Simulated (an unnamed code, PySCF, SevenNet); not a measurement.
Ladder of methods for the cohesive energy of rock-salt CaO

Reference value: 5.53 ± 0.03 eV/atom (worked out here from tabulated enthalpies at 298 K, copied from a table, unchecked, brought to a static lattice with a Debye model, atoms in their spin–orbit ground levels; inputs from the CRC Handbook).

### Question
What do SevenNet-0, PBE, PBEsol-D3(BJ), r²SCAN-D4, B3LYP (VWN-RPA form), Hartree–Fock, MP2 give, and how far is each from the reference?

### Answer

| level (code) | value (eV/atom) | cell (Å³/atom) | error (eV/atom) |
|---|---|---|---|
| SevenNet-0 | 5.25 | 14.16 | -0.28 |
| PBE (unnamed code) | 5.46 | 14.09 | -0.07 |
| PBEsol-D3(BJ) (unnamed code) | 6.07 | 13.16 | +0.54 |
| r²SCAN-D4 (unnamed code) | 5.74 | 13.69 | +0.21 |
| B3LYP (VWN-RPA form) (unnamed code) | 5.18 | 14.10 | -0.35 |
| Hartree–Fock (PySCF) | 3.69 ± 0.06 | 14.44 | -1.84 |
| MP2 (PySCF) | 5.69 ± 0.1 | 14.01 | +0.16 |

Leaving aside SevenNet-0 (doubt noted below): Once the reference is moved by up to 0.20 eV/atom (a margin picked here for doubts on the reference and the settings) and values within 0.03 eV/atom count as equal, the nearest can be PBE (-0.07 eV/atom), MP2 (+0.16 eV/atom), r²SCAN-D4 (+0.21 eV/atom) or B3LYP (VWN-RPA form) (-0.35 eV/atom). Among them Hartree–Fock (-1.84 eV/atom) misses by most.

Free atoms are spin-polarised, in the lowest state found; at levels without +SOC their spin–orbit coupling is left out.  A ± on a computed value is a rough bar: the spread of its extrapolation, a floor set from checks against published values, or a statistical error. SevenNet-0: free atoms can lie outside what these potentials were trained on. Each level is taken at its own relaxed cell. Cutoffs and k meshes differ between the levels. The unnamed code's density-functional and Hartree–Fock values are scalar-relativistic unless marked +SOC, with PAW data made under PBE.

Machine-learned potentials (SevenNet-0) are trained on DFT data: a solid inside that data is no test of them.

Differences are worked out from the printed values.

The unnamed code is an electronic-structure program.
